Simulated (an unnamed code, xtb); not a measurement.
Breaking the P1–P2 bond in P2 (multiplicity 1 held). Energies count from the point at 1.889 Å.


R- and RO- levels are restricted; in cc, def2 and unpolarised 6-31G sets they are followed outwards from rest. U- levels take the lowest unrestricted solution at each point, which mixes spins at long bonds. Levels need not reach the same state.

Frozen-core correlation.

Codes used: unnamed code; xtb for the GFN methods. Values without a source in brackets are computed. The GFN methods have no spin term and hold the electronic entropy of 300 K.

**Question.** One of these levels gives 156.17 kcal/mol for the energy at R = 7.558 Å. Which one is it?
(A) U-HF/6-31G
(B) R-CCSD(T)/6-31G
(C) R-CCSDT/6-31G
(D) GFN2-xTB

**Answer.** D, GFN2-xTB. The others give -7.46 (U-HF/6-31G), -106.71 (R-CCSD(T)/6-31G), -19.37 (R-CCSDT/6-31G). The negative R-CCSD(T) and R-CCSDT values are a failure of restricted coupled cluster, whose curve turns over at long bonds, and not the bond's true energy. The negative U-HF value is not the true energy either: without correlation and in this small basis, it misses the binding of P2.

Doubts at one or more of the structures used: a spin-contaminated determinant (U-HF/6-31G); a restricted determinant that unrestricted orbitals would lower (R-CCSD(T)/6-31G, R-CCSDT/6-31G); other coupled-cluster roots lie near (R-CCSD(T)/6-31G, R-CCSDT/6-31G).
